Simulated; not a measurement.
# What a trial cell of NaPt2 relaxes into

Method: DFT PBE, scalar-relativistic, plane waves, PAW. Cutoff 420 eV, Γ-centred k mesh, Gaussian smearing, no spin polarisation in the final step.

NaPt2 was placed on the sites of a reported ThCu2 cell (P6/mmm, No. 191), with Na in place of Th, Pt in place of Cu, at a guessed volume.

```
CELL_PARAMETERS angstrom
4.22686 0.00000 0.00000
-2.11343 3.66057 0.00000
0.00000 0.00000 3.33699
ATOMIC_POSITIONS crystal
Na 0.00000 0.00000 0.00000
Pt 0.33333 0.66667 0.50000
Pt 0.66667 0.33333 0.50000
```

Cell and atoms relax at zero pressure; the relaxation can't lower the symmetry of the start. After a coarse first stage the cell is made exact in the group found at 0.06 Å.

Energies over the elements count from the elements' standard structures at the same level, with no empirical corrections.

(1) Which crystal results?

(2) What are its volume, energy, density and gap?

## Answers

(1) It keeps P6/mmm (No. 191). Conventional cell: a = 4.583 Å, c = 2.821 Å. Na has 2 Na at 2.82 Å and 12 Pt at 3.00 Å; around Pt lie 3 Pt at 2.65 Å, 2 Pt at 2.82 Å and 6 Na at 3.00 Å.

```
Na Pt
1.0
     4.58347    0.00000    0.00000
    -2.29173    3.96940    0.00000
     0.00000    0.00000    2.82101
Na Pt
1 2
Direct
  0.00000 0.00000 0.00000
  0.33333 0.66667 0.50000
  0.66667 0.33333 0.50000
```

(2) The volume per atom is 17.11 Å³, the density is 13.37 g/cm³ and the energy over the elements is -0.05 eV/atom. The gap on the 12×12×16 mesh is 0 eV (a metal).

The final run used a 12×12×16 mesh on its 3-atom cell and 0.10 eV smearing. The k mesh leaves about 4 meV/atom of noise in metals. Spin–orbit coupling is left out. Symmetry constrained the relaxation, so the result can be a saddle point. The steps took roughly 30 core-seconds in all.

Cost: 3 runs of about 0.53 core-minutes in all, on Intel Xeon 6975P-C (Granite Rapids) (shared hosts).